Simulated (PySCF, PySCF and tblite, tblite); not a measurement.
# C₆H₁₀: telling isomers apart by computed NMR, part 2 of 4

PySCF and tblite. Atoms count from 0. Earlier steps stand in the parts before.

## 10. GFN2-xTB relaxation, isomer C, conformer 1

Job settings and geometry (Å):

```
{"job": {"xc": "GFN2-xTB", "basis": "xTB", "kind": "relax"}, "charge": 0, "multiplicity": 1}
C      1.876700     1.756300    -0.610700
C      1.210900     0.863000    -0.165900
C      0.425300    -0.252200     0.409800
C      1.159600    -1.563000     0.200900
C     -0.976500    -0.322500    -0.236400
C     -1.861500     0.874400     0.095700
H      2.447300     2.561400    -1.016400
H      0.302500    -0.081200     1.489300
H      0.608400    -2.404900     0.655900
H      2.144300    -1.539600     0.687000
H      1.306300    -1.794400    -0.855300
H     -0.889100    -0.400100    -1.333200
H     -1.494000    -1.227100     0.106900
H     -1.971200     0.975800     1.179100
H     -2.854500     0.754100    -0.338000
H     -1.441900     1.809000    -0.280200
```

Standard output:

```text
step      E/eV     max force
  0    -486.39851    0.931
  1    -486.41830    1.306
  2    -486.41861    1.433
  3    -486.43350    0.231
  4    -486.43777    0.265
  5    -486.44225    0.226
  6    -486.44322    0.109
  7    -486.44415    0.091
  8    -486.44474    0.108
  9    -486.44520    0.065
 10    -486.44553    0.041
 11    -486.44594    0.069
 12    -486.44645    0.106
 13    -486.44696    0.089
 14    -486.44736    0.045
 15    -486.44766    0.050
 16    -486.44793    0.052
 17    -486.44819    0.047
 18    -486.44843    0.040
 19    -486.44843    0.040
 20    -486.44853    0.057
 21    -486.44865    0.105
 22    -486.44878    0.026
 23    -486.44886    0.040
 24    -486.44904    0.061
 25    -486.44917    0.044
 26    -486.44930    0.027
 27    -486.44940    0.027
 28    -486.44950    0.037
 29    -486.44959    0.028
 30    -486.44968    0.026
 31    -486.44978    0.028
 32    -486.44989    0.038
 33    -486.45002    0.035
 34    -486.45017    0.037
 35    -486.45033    0.034
 36    -486.45046    0.035
 37    -486.45058    0.034
 38    -486.45069    0.029
 39    -486.45079    0.025
 40    -486.45086    0.021
 41    -486.45090    0.020
 42    -486.45094    0.016
 43    -486.45099    0.021
 44    -486.45104    0.027
 45    -486.45109    0.022
 46    -486.45113    0.014
 47    -486.45115    0.011
 48    -486.45117    0.013
 49    -486.45118    0.010
 50    -486.45119    0.008
 51    -486.45120    0.008
 52    -486.45121    0.012
 53    -486.45122    0.014
 54    -486.45124    0.010
 55    -486.45125    0.007
 56    -486.45125    0.009
 57    -486.45126    0.013
 58    -486.45127    0.012
 59    -486.45128    0.006
 60    -486.45129    0.006
 61    -486.45129    0.007
 62    -486.45129    0.007
 63    -486.45129    0.004
```

Relaxing gained 0.053 eV and moved the atoms by 0.06 Å on average (rms).

**GFN2-xTB relaxation, isomer C, conformer 2**

Job settings and geometry (Å):

```
{"job": {"xc": "GFN2-xTB", "basis": "xTB", "kind": "relax"}, "charge": 0, "multiplicity": 1}
C      2.721600    -1.248900     0.568500
C      1.721500    -0.679700     0.168000
C      0.521900     0.002800    -0.305200
C      0.565800     1.489000     0.082200
C     -0.740700    -0.706300     0.240300
C     -2.046800    -0.160400    -0.339300
H      3.589000    -1.741400     0.913300
H      0.510000    -0.046800    -1.400300
H     -0.257500     2.041400    -0.347500
H      1.492500     1.945900    -0.251100
H      0.519700     1.600900     1.177500
H     -0.686000    -1.777300    -0.007500
H     -0.776100    -0.637200     1.338200
H     -2.028100    -0.183000    -1.433600
H     -2.227100     0.877200    -0.009300
H     -2.887300    -0.767200     0.019100
```

Standard output:

```text
step      E/eV     max force
  0    -486.37057    2.105
  1    -486.28941    5.762
  2    -486.40708    0.335
  3    -486.41117    0.207
  4    -486.41830    0.222
  5    -486.41994    0.144
  6    -486.42198    0.084
  7    -486.42263    0.073
  8    -486.42313    0.046
  9    -486.42335    0.040
 10    -486.42357    0.033
 11    -486.42357    0.033
 12    -486.42367    0.046
 13    -486.42375    0.133
 14    -486.42391    0.032
 15    -486.42399    0.042
 16    -486.42423    0.080
 17    -486.42439    0.068
 18    -486.42453    0.029
 19    -486.42461    0.027
 20    -486.42468    0.034
 21    -486.42476    0.036
 22    -486.42483    0.024
 23    -486.42487    0.013
 24    -486.42489    0.011
 25    -486.42490    0.015
 26    -486.42492    0.014
 27    -486.42493    0.011
 28    -486.42495    0.011
 29    -486.42496    0.009
 30    -486.42498    0.012
 31    -486.42499    0.010
 32    -486.42500    0.007
 33    -486.42501    0.009
 34    -486.42502    0.013
 35    -486.42504    0.013
 36    -486.42505    0.010
 37    -486.42506    0.008
 38    -486.42507    0.007
 39    -486.42508    0.008
 40    -486.42509    0.007
 41    -486.42510    0.007
 42    -486.42510    0.006
 43    -486.42511    0.008
 44    -486.42512    0.009
 45    -486.42513    0.009
 46    -486.42514    0.008
 47    -486.42515    0.011
 48    -486.42517    0.015
 49    -486.42519    0.013
 50    -486.42520    0.010
 51    -486.42521    0.009
 52    -486.42522    0.010
 53    -486.42524    0.010
 54    -486.42525    0.008
 55    -486.42525    0.008
 56    -486.42526    0.007
 57    -486.42527    0.013
 58    -486.42529    0.015
 59    -486.42532    0.013
 60    -486.42534    0.010
 61    -486.42535    0.011
 62    -486.42537    0.011
 63    -486.42539    0.010
 64    -486.42540    0.008
 65    -486.42541    0.006
 66    -486.42541    0.005
 67    -486.42542    0.006
 68    -486.42542    0.005
 69    -486.42542    0.004
 70    -486.42543    0.004
 71    -486.42543    0.005
 72    -486.42543    0.005
 73    -486.42544    0.006
 74    -486.42544    0.005
 75    -486.42545    0.006
 76    -486.42545    0.008
 77    -486.42546    0.017
 78    -486.42546    0.016
 79    -486.42547    0.009
 80    -486.42548    0.008
 81    -486.42548    0.009
 82    -486.42549    0.008
 83    -486.42549    0.003
```

Relaxing gained 0.055 eV and moved the atoms by 0.05 Å on average (rms).

## 11. GFN2-xTB relaxation, isomer C, conformer 3

Job settings and geometry (Å):

```
{"job": {"xc": "GFN2-xTB", "basis": "xTB", "kind": "relax"}, "charge": 0, "multiplicity": 1}
C      2.587400    -0.246200     0.621200
C      1.601900     0.077700    -0.018200
C      0.424600     0.461200    -0.784900
C     -0.275500     1.672600    -0.151000
C     -0.535800    -0.729000    -0.990900
C     -1.209400    -1.255000     0.263000
H      3.441700    -0.521200     1.178100
H      0.765400     0.784600    -1.778200
H     -1.169000     1.942200    -0.699700
H      0.390200     2.532200    -0.124300
H     -0.565100     1.463100     0.893800
H     -1.323600    -0.437800    -1.705100
H      0.011000    -1.550700    -1.458800
H     -1.853500    -0.502500     0.714100
H     -0.471400    -1.559500     1.013600
H     -1.826600    -2.122800     0.034900
```

Standard output:

```text
step      E/eV     max force
  0    -486.36238    2.087
  1    -486.27847    5.816
  2    -486.39710    0.389
  3    -486.40046    0.206
  4    -486.40804    0.351
  5    -486.41019    0.217
  6    -486.41142    0.052
  7    -486.41187    0.071
  8    -486.41248    0.098
  9    -486.41297    0.074
 10    -486.41336    0.045
 11    -486.41366    0.045
 12    -486.41403    0.079
 13    -486.41454    0.091
 14    -486.41511    0.072
 15    -486.41557    0.051
 16    -486.41593    0.045
 17    -486.41630    0.058
 18    -486.41672    0.065
 19    -486.41714    0.045
 20    -486.41750    0.046
 21    -486.41782    0.044
 22    -486.41816    0.054
 23    -486.41848    0.040
 24    -486.41873    0.038
 25    -486.41873    0.038
 26    -486.41883    0.032
 27    -486.41901    0.133
 28    -486.41902    0.153
 29    -486.41916    0.023
 30    -486.41922    0.017
 31    -486.41937    0.066
 32    -486.41946    0.057
 33    -486.41955    0.020
 34    -486.41963    0.026
 35    -486.41971    0.049
 36    -486.41981    0.046
 37    -486.41990    0.024
 38    -486.41997    0.020
 39    -486.42003    0.023
 40    -486.42009    0.026
 41    -486.42016    0.029
 42    -486.42025    0.028
 43    -486.42034    0.026
 44    -486.42043    0.028
 45    -486.42052    0.026
 46    -486.42063    0.032
 47    -486.42074    0.027
 48    -486.42081    0.028
 49    -486.42084    0.018
 50    -486.42088    0.015
 51    -486.42092    0.018
 52    -486.42096    0.017
 53    -486.42098    0.012
 54    -486.42100    0.010
 55    -486.42102    0.016
 56    -486.42105    0.019
 57    -486.42108    0.016
 58    -486.42111    0.014
 59    -486.42113    0.013
 60    -486.42116    0.015
 61    -486.42119    0.016
 62    -486.42121    0.011
 63    -486.42123    0.011
 64    -486.42125    0.016
 65    -486.42128    0.018
 66    -486.42130    0.010
 67    -486.42130    0.007
 68    -486.42131    0.005
 69    -486.42131    0.008
 70    -486.42132    0.007
 71    -486.42133    0.006
 72    -486.42133    0.008
 73    -486.42134    0.011
 74    -486.42135    0.014
 75    -486.42137    0.013
 76    -486.42138    0.014
 77    -486.42140    0.013
 78    -486.42142    0.017
 79    -486.42144    0.014
 80    -486.42145    0.009
 81    -486.42146    0.007
 82    -486.42147    0.012
 83    -486.42148    0.011
 84    -486.42148    0.007
 85    -486.42149    0.005
 86    -486.42149    0.009
 87    -486.42150    0.011
 88    -486.42150    0.008
 89    -486.42151    0.005
 90    -486.42151    0.009
 91    -486.42152    0.014
 92    -486.42153    0.013
 93    -486.42154    0.019
 94    -486.42154    0.021
 95    -486.42154    0.006
 96    -486.42155    0.004
```

Relaxing gained 0.059 eV and moved the atoms by 0.09 Å on average (rms).

## 12. Shieldings, isomer C, conformer 1: PBE0/pcSseg-1 in chloroform

Job settings and geometry (Å):

```
{"job": {"xc": "PBE0", "basis": "pcSseg-1", "solvent": "chloroform", "kind": "nmr", "pop": false}, "charge": 0, "multiplicity": 1}
C      1.792095     1.740885    -0.613450
C      1.164731     0.841626    -0.134439
C      0.406256    -0.267777     0.417323
C      1.176691    -1.574020     0.204339
C     -0.984653    -0.333339    -0.230809
C     -1.825104     0.895904     0.091308
H      2.342810     2.534380    -1.022755
H      0.285496    -0.096516     1.494845
H      0.636361    -2.407078     0.649443
H      2.162261    -1.514018     0.660891
H      1.302152    -1.768726    -0.858811
H     -0.867806    -0.422720    -1.313438
H     -1.496072    -1.230155     0.127434
H     -1.987901     0.978579     1.164348
H     -2.794157     0.834223    -0.398718
H     -1.320759     1.797697    -0.248921
```

Standard output:

```text
coarse grid: 12720 points
cycle   1  E = -234.1830208369  dE =  5.447e-01  |g| = 4.303e-01  |ddm| = 3.495e+00
cycle   2  E = -234.1899614574  dE = -6.941e-03  |g| = 4.056e-01  |ddm| = 8.034e-01
cycle   3  E = -234.2326948070  dE = -4.273e-02  |g| = 3.137e-02  |ddm| = 3.616e-01
cycle   4  E = -234.2328546243  dE = -1.598e-04  |g| = 1.716e-02  |ddm| = 3.747e-02
cycle   5  E = -234.2329152277  dE = -6.060e-05  |g| = 7.560e-03  |ddm| = 1.810e-02
cycle   6  E = -234.2329281717  dE = -1.294e-05  |g| = 2.230e-03  |ddm| = 5.981e-03
cycle   7  E = -234.2329293876  dE = -1.216e-06  |g| = 2.315e-04  |ddm| = 1.926e-03
final grid: 120968 points
cycle   8  E = -234.2719172565  dE = -3.795e-05  |g| = 7.577e-03  |ddm| = 3.958e-02
cycle   9  E = -234.2719133070  dE =  3.949e-06  |g| = 8.571e-03  |ddm| = 1.397e-02
cycle  10  E = -234.2719318176  dE = -1.851e-05  |g| = 1.675e-03  |ddm| = 7.659e-03
cycle  11  E = -234.2719324891  dE = -6.716e-07  |g| = 2.652e-04  |ddm| = 1.239e-03
cycle  12  E = -234.2719325046  dE = -1.542e-08  |g| = 8.938e-05  |ddm| = 2.655e-04
cycle  13  E = -234.2719325066  dE = -2.027e-09  |g| = 1.274e-05  |ddm| = 9.591e-05
cycle  14  E = -234.2719325066  dE = -3.473e-11  |g| = 4.170e-06  |ddm| = 1.337e-05
converged SCF energy = -234.2719325066

GIAO shielding tensors (ppm)
atom      isotropic    diamagn.    paramagn.     s11        s22        s33       span
  0 C      111.477     257.372    -145.894     40.599     43.819    250.013    209.414
  1 C       91.243     266.080    -174.837    -13.255     -9.790    296.772    310.027
  2 C      156.645     242.943     -86.299    147.773    155.800    166.361     18.588
  3 C      162.513     245.580     -83.067    144.598    155.538    187.402     42.805
  4 C      152.378     247.436     -95.058    139.640    146.133    171.362     31.722
  5 C      171.722     246.606     -74.884    159.673    167.971    187.523     27.850
  6 H       29.954      34.400      -4.447     24.533     24.792     40.536     16.004
  7 H       29.416      29.996      -0.580     26.509     27.388     34.352      7.843
  8 H       30.518      29.212       1.306     26.022     28.199     37.334     11.312
  9 H       30.177      28.319       1.858     25.756     27.968     36.806     11.050
 10 H       30.502      29.322       1.180     27.223     28.711     35.572      8.350
 11 H       30.379      31.318      -0.939     26.452     29.934     34.753      8.301
 12 H       30.183      31.356      -1.173     24.911     30.067     35.571     10.660
 13 H       30.834      29.471       1.362     26.770     28.497     37.234     10.463
 14 H       30.518      28.243       2.275     25.839     27.590     38.124     12.284
 15 H       30.164      30.022       0.142     25.214     30.471     34.806      9.592
```

Run time: 13 s. Hardware: 1 thread of Arm Neoverse V2, shared host.

This run: HOMO -7.79 eV, LUMO 1.16 eV; dipole 0.95 D.

## 13. Single-point energy, isomer C, conformer 1: r2SCAN/def2-TZVP in chloroform

Changed since step 12:

```diff
@@ -1,2 +1,2 @@
-{"job": {"xc": "PBE0", "basis": "pcSseg-1", "solvent": "chloroform", "kind": "nmr", "pop": false}, "charge": 0, "multiplicity": 1}
+{"job": {"xc": "r2SCAN", "basis": "def2-TZVP", "solvent": "chloroform", "kind": "sp"}, "charge": 0, "multiplicity": 1}
 C      1.792095     1.740885    -0.613450
```

Standard output:

```text
coarse grid: 55800 points
cycle   1  E = -234.4387536205  dE =  3.430e-01  |g| = 5.718e-01  |ddm| = 3.980e+00
cycle   2  E = -234.4072134458  dE =  3.154e-02  |g| = 6.680e-01  |ddm| = 1.239e+00
cycle   3  E = -234.5254446860  dE = -1.182e-01  |g| = 7.731e-02  |ddm| = 6.889e-01
cycle   4  E = -234.5257402748  dE = -2.956e-04  |g| = 6.928e-02  |ddm| = 9.812e-02
cycle   5  E = -234.5269262413  dE = -1.186e-03  |g| = 1.346e-02  |ddm| = 4.329e-02
cycle   6  E = -234.5269686155  dE = -4.237e-05  |g| = 3.748e-03  |ddm| = 1.335e-02
cycle   7  E = -234.5269721713  dE = -3.556e-06  |g| = 6.010e-04  |ddm| = 4.529e-03
final grid: 120968 points
cycle   8  E = -234.5288964880  dE = -1.107e-06  |g| = 1.008e-03  |ddm| = 1.704e-02
cycle   9  E = -234.5288959558  dE =  5.322e-07  |g| = 1.746e-03  |ddm| = 2.584e-03
cycle  10  E = -234.5288966903  dE = -7.345e-07  |g| = 4.363e-04  |ddm| = 1.398e-03
cycle  11  E = -234.5288967374  dE = -4.717e-08  |g| = 4.457e-05  |ddm| = 2.639e-04
cycle  12  E = -234.5288967379  dE = -4.737e-10  |g| = 1.234e-05  |ddm| = 6.345e-05
converged SCF energy = -234.5288967379
```

It took 23 s on 1 thread of Arm Neoverse V2, shared host.

In short: HOMO -6.75 eV, LUMO 0.45 eV; dipole 1.08 D.

## 14. Shieldings, isomer C, conformer 2: PBE0/pcSseg-1 in chloroform

Job settings and geometry (Å):

```
{"job": {"xc": "PBE0", "basis": "pcSseg-1", "solvent": "chloroform", "kind": "nmr", "pop": false}, "charge": 0, "multiplicity": 1}
C      2.675920    -1.240583     0.542342
C      1.698665    -0.674049     0.147876
C      0.504918     0.020235    -0.306038
C      0.579888     1.489219     0.119035
C     -0.738027    -0.691916     0.251730
C     -2.039103    -0.180900    -0.354991
H      3.536249    -1.738152     0.878184
H      0.478857    -0.032768    -1.402301
H     -0.254079     2.051901    -0.292374
H      1.505541     1.935799    -0.238181
H      0.557055     1.569343     1.203992
H     -0.643981    -1.761241     0.045980
H     -0.762277    -0.566005     1.336657
H     -2.016527    -0.268457    -1.439637
H     -2.212025     0.860535    -0.095989
H     -2.878676    -0.764016     0.016744
```

Standard output:

```text
coarse grid: 12720 points
cycle   1  E = -234.1830387244  dE =  5.439e-01  |g| = 4.309e-01  |ddm| = 3.528e+00
cycle   2  E = -234.1897774247  dE = -6.739e-03  |g| = 4.080e-01  |ddm| = 8.383e-01
cycle   3  E = -234.2326963115  dE = -4.292e-02  |g| = 3.483e-02  |ddm| = 3.586e-01
cycle   4  E = -234.2329202344  dE = -2.239e-04  |g| = 1.631e-02  |ddm| = 4.490e-02
cycle   5  E = -234.2329827840  dE = -6.255e-05  |g| = 5.164e-03  |ddm| = 1.749e-02
cycle   6  E = -234.2329874154  dE = -4.631e-06  |g| = 2.632e-03  |ddm| = 5.140e-03
final grid: 120968 points
cycle   7  E = -234.2709758565  dE = -3.528e-05  |g| = 1.047e-02  |ddm| = 4.883e-02
cycle   8  E = -234.2709362354  dE =  3.962e-05  |g| = 1.631e-02  |ddm| = 2.047e-02
cycle   9  E = -234.2710025106  dE = -6.628e-05  |g| = 3.080e-03  |ddm| = 1.293e-02
cycle  10  E = -234.2710047767  dE = -2.266e-06  |g| = 2.460e-04  |ddm| = 2.130e-03
cycle  11  E = -234.2710047900  dE = -1.329e-08  |g| = 8.638e-05  |ddm| = 3.502e-04
cycle  12  E = -234.2710047919  dE = -1.902e-09  |g| = 1.660e-05  |ddm| = 1.075e-04
cycle  13  E = -234.2710047920  dE = -6.435e-11  |g| = 3.882e-06  |ddm| = 1.726e-05
converged SCF energy = -234.2710047920

GIAO shielding tensors (ppm)
atom      isotropic    diamagn.    paramagn.     s11        s22        s33       span
  0 C      112.899     257.638    -144.739     42.664     48.448    247.585    204.921
  1 C       89.963     262.029    -172.067    -21.606     -8.011    299.504    321.110
  2 C      158.264     243.979     -85.715    148.432    155.192    171.169     22.737
  3 C      166.275     246.858     -80.583    151.831    160.467    186.527     34.696
  4 C      152.275     246.990     -94.715    139.757    146.339    170.729     30.972
  5 C      172.999     246.358     -73.360    159.188    171.798    188.010     28.821
  6 H       29.965      34.391      -4.426     24.739     24.753     40.402     15.663
  7 H       29.447      29.741      -0.295     25.641     28.378     34.321      8.680
  8 H       30.234      30.214       0.021     25.005     29.401     36.297     11.292
  9 H       30.283      28.917       1.367     25.990     28.117     36.743     10.754
 10 H       30.863      29.854       1.009     27.714     28.616     36.259      8.545
 11 H       29.803      30.714      -0.911     24.404     30.127     34.879     10.475
 12 H       30.356      31.092      -0.737     26.530     30.018     34.519      7.988
 13 H       30.971      29.342       1.629     26.668     28.885     37.360     10.692
 14 H       30.555      29.868       0.687     25.622     30.156     35.886     10.264
 15 H       30.502      27.903       2.599     25.818     27.657     38.030     12.212
```

Wall time 12 s (1 thread of Arm Neoverse V2, shared host).

In short: HOMO -7.77 eV, LUMO 1.24 eV; dipole 1.04 D.

## 15. Single-point energy, isomer C, conformer 2: r2SCAN/def2-TZVP in chloroform

Changed since step 14:

```diff
@@ -1,2 +1,2 @@
-{"job": {"xc": "PBE0", "basis": "pcSseg-1", "solvent": "chloroform", "kind": "nmr", "pop": false}, "charge": 0, "multiplicity": 1}
+{"job": {"xc": "r2SCAN", "basis": "def2-TZVP", "solvent": "chloroform", "kind": "sp"}, "charge": 0, "multiplicity": 1}
 C      2.675920    -1.240583     0.542342
```

Standard output:

```text
coarse grid: 55800 points
cycle   1  E = -234.4377383321  dE =  3.424e-01  |g| = 5.721e-01  |ddm| = 4.274e+00
cycle   2  E = -234.4061403780  dE =  3.160e-02  |g| = 6.696e-01  |ddm| = 1.255e+00
cycle   3  E = -234.5247600325  dE = -1.186e-01  |g| = 6.820e-02  |ddm| = 7.212e-01
cycle   4  E = -234.5252110564  dE = -4.510e-04  |g| = 5.330e-02  |ddm| = 1.011e-01
cycle   5  E = -234.5258679446  dE = -6.569e-04  |g| = 1.834e-02  |ddm| = 3.885e-02
cycle   6  E = -234.5259496907  dE = -8.175e-05  |g| = 3.837e-03  |ddm| = 1.534e-02
cycle   7  E = -234.5259534108  dE = -3.720e-06  |g| = 6.214e-04  |ddm| = 5.502e-03
final grid: 120968 points
cycle   8  E = -234.5279505555  dE = -1.019e-06  |g| = 1.050e-03  |ddm| = 1.431e-02
cycle   9  E = -234.5279501324  dE =  4.231e-07  |g| = 1.650e-03  |ddm| = 2.243e-03
cycle  10  E = -234.5279507822  dE = -6.498e-07  |g| = 3.967e-04  |ddm| = 1.395e-03
cycle  11  E = -234.5279508211  dE = -3.894e-08  |g| = 5.869e-05  |ddm| = 2.452e-04
cycle  12  E = -234.5279508219  dE = -8.334e-10  |g| = 1.375e-05  |ddm| = 7.376e-05
converged SCF energy = -234.5279508219
```

It took 25 s on 1 thread of Arm Neoverse V2, shared host.

In short: HOMO -6.72 eV, LUMO 0.51 eV; dipole 1.16 D.

[end of part 2 of 4]
